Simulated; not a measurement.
System: sum formula Si3N2H9, net charge 0, doublet state. It need not be the lowest isomer of its formula. 
Geometry from a B3LYP-D3(BJ)/def2-TZVP optimisation:
SMILES: [SiH3]N[SiH]N[SiH3]
```xyz
14

Si    -0.0714    -0.6590     0.0729
N     -1.3332     0.5295     0.0049
Si    -2.9593     0.4244     0.5928
N      1.4491     0.1731     0.1365
Si     2.9515    -0.1895    -0.6558
H      0.0197    -1.5224    -1.1455
H     -1.0777     1.3938    -0.4604
H     -3.1210    -0.9178     1.1930
H     -3.9485     0.6013    -0.4986
H     -3.2417     1.4609     1.6171
H      1.5056     0.8801     0.8601
H      3.9278    -0.8549     0.2423
H      2.6548    -1.0842    -1.7936
H      3.5786     1.0633    -1.1434
```
Charge 0, spin multiplicity 2.


Property: enthalpy of formation at 298 K (from the atomisation energy, B3LYP-D3(BJ)/def2-TZVP harmonic zero-point and thermal terms from the program, and the atoms' enthalpies of formation in the G2/97 table, which holds older values for B and Si; no spin-orbit terms, and no core term in the frozen-core levels), in kcal/mol. Correlated levels leave the core frozen unless marked. UHF or UKS for open shells. No spin-orbit coupling. Non-relativistic unless marked X2C. The coupled-cluster limit lacks core correlation, which all-electron functionals hold. CBS marks a two-point X^-3 extrapolation of the correlation energy; Hartree-Fock from the larger set.

```json
[
 {"level": "PBE-D3(BJ)/def2-TZVPD", "program": "unnamed code + dftd3", "enthalpy of formation at 298 K (kcal/mol)": "-3.3"},
 {"level": "BLYP-D3(BJ)/def2-TZVPD", "program": "unnamed code + dftd3", "enthalpy of formation at 298 K (kcal/mol)": "-2.8"},
 {"level": "revPBE/def2-TZVPD", "program": "unnamed code", "enthalpy of formation at 298 K (kcal/mol)": "38.5"},
 {"level": "r2SCAN-D4/def2-TZVPD", "program": "unnamed code + dftd4", "enthalpy of formation at 298 K (kcal/mol)": "-1.0"},
 {"level": "PBE0/6-31G*", "program": "unnamed code", "enthalpy of formation at 298 K (kcal/mol)": "36.7"},
 {"level": "BHLYP-D4/def2-TZVPD", "program": "unnamed code + dftd4", "enthalpy of formation at 298 K (kcal/mol)": "9.8"},
 {"level": "r2SCANh-D4/def2-TZVPD", "program": "unnamed code + dftd4", "enthalpy of formation at 298 K (kcal/mol)": "3.6"},
 {"level": "LC-wPBE-D4/def2-TZVPD", "program": "unnamed code + dftd4", "enthalpy of formation at 298 K (kcal/mol)": "-2.7"},
 {"level": "B2GP-PLYP/def2-TZVPD", "program": "unnamed code", "enthalpy of formation at 298 K (kcal/mol)": "14.4"},
 {"level": "RPA@PBE/cc-pV(T+d)Z", "program": "unnamed code", "enthalpy of formation at 298 K (kcal/mol)": "58.3"},
 {"level": "MP2/STO-3G", "program": "unnamed code", "enthalpy of formation at 298 K (kcal/mol)": "-4.0"},
 {"level": "MP2/cc-pV(Q+d)Z", "program": "unnamed code", "enthalpy of formation at 298 K (kcal/mol)": "3.7"},
 {"level": "MP2/CBS(cc-pV(T+d)Z,cc-pV(Q+d)Z)", "program": "unnamed code", "enthalpy of formation at 298 K (kcal/mol)": "-9.6"},
 {"level": "SCS-MP2/6-31G", "program": "unnamed code", "enthalpy of formation at 298 K (kcal/mol)": "253.7"},
 {"level": "SCS-MP2/cc-pV(T+d)Z", "program": "unnamed code", "enthalpy of formation at 298 K (kcal/mol)": "14.0"},
 {"level": "CCSD/cc-pV(Q+d)Z", "program": "unnamed code", "enthalpy of formation at 298 K (kcal/mol)": "18.8"},
 {"level": "CCSD(T)/cc-pV(D+d)Z", "program": "unnamed code", "enthalpy of formation at 298 K (kcal/mol)": "102.0"},
 {"level": "CCSD(T)/cc-pwCVTZ", "program": "unnamed code", "enthalpy of formation at 298 K (kcal/mol)": "25.2"},
 {"level": "X2C-CCSD(T)/cc-pVTZ-DK", "program": "unnamed code", "enthalpy of formation at 298 K (kcal/mol)": "38.2"},
 {"level": "CCSD(T) with core electrons (1s frozen past Ne)/cc-pwCVTZ", "program": "unnamed code", "enthalpy of formation at 298 K (kcal/mol)": "24.3"},
 {"level": "CCSD(T)/CBS(cc-pV(T+d)Z,cc-pV(Q+d)Z)", "program": "unnamed code", "enthalpy of formation at 298 K (kcal/mol)": "-7.9"}
]
```
